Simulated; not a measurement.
# SiMo₃, first-principles data

SiMo$_{3}$:
Space group Pm-3n (No. 223); a = b = c = 4.8831 Å, α = β = γ = 90.00°

| atom | site | symmetry | x | y | z |
|---|---|---|---|---|---|
| Mo | 6c | -4m.2 | 0.0000 | 0.5000 | 0.2500 |
| Si | 2a | m-3. | 0.0000 | 0.0000 | 0.0000 |

Space group Pm-3n (No. 223), A15 (Cr3Si type); conventional cell a = b = c = 4.8831 Å, α = β = γ = 90.00°.

Method: r²SCAN in a plane-wave PAW code. The cell and atoms are relaxed at this level. Other levels are named where they apply.

### Cell and energy

* **Volume per atom**: 14.55 Å³
* **Density**: 9.01 g/cm³
* **Formation energy from the elements (no fitted shifts)**: -0.33 eV/atom

### Electronic structure

- Electronic character: metallic (no gap)
- Density of states at the Fermi level: 0.41 states/eV per atom (mean over ±0.08 eV)
- Gap with spin–orbit coupling: none (metallic)

### Mechanics

* **Bulk modulus (Birch–Murnaghan fit)**: 264 GPa
* **Pressure derivative B′**: 4.4
* **Elastic constants (relaxed ions, GPa)**: C11 = 499, C12 = 148, C44 = 122
* **Mechanical stability**: stable (all eigenvalues of C positive)
* **Hill bulk and shear moduli**: 265 and 141 GPa
* **Young's modulus**: 360 GPa
* **Poisson's ratio**: 0.27
* **Debye temperature from the elastic constants**: 538 K

### Phonons

* **Highest zone-centre frequency**: 340 cm^-1
* **Zone-centre stability**: no imaginary mode at Γ

### Charges

- Bader charges: Mo +0.21, Si -0.62 e

Measured values beside these (the calculation is for a static lattice, so differences also hold thermal and zero-point effects unless the basis says static lattice):

| quantity | measured | r²SCAN | basis and source |
|---|---|---|---|
| ΔH_f (eV/atom) | -0.32 | -0.33 | room temperature; 298 K; as given in CRC Handbook of Chemistry and Physics, Standard Thermodynamic Properties of Chemical Substances |

The cell was relaxed with r²SCAN under the symmetry of its start. The run is not spin-polarised. As this level gives no gap, shear constants depend on the k-mesh and smearing (Fermi–Dirac, 0.1 eV here). As this level gives no gap, phonon frequencies hold no LO–TO term and depend on the k-mesh and smearing (Fermi–Dirac, 0.1 eV here). The references are the lowest solids computed at this level, not always the standard phases. Scalar-relativistic: spin–orbit coupling is off unless named, which matters more the heavier the elements.

Potentials: the later of the program's two PAW sets.
